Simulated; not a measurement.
Input:

Input:
```yaml
crystal:
  periodic: [false, false, false]
  atoms:
    - {symbol: Si, position_ang: [-0.00000000, -0.00000000, -0.55023231]}
    - {symbol: O, position_ang: [0.00000000, 0.00000000, 0.96290654]}
basis:
  gaussian:
    orbitals: def2-TZVP
hamiltonian:
  xc: {name: PBE}
relax: {f_tol: 0.003, max_steps: 100}
```

Which total energy does the run end on?

-364.54440 Eh (PBE/def2-TZVP). The basis has 68 functions.
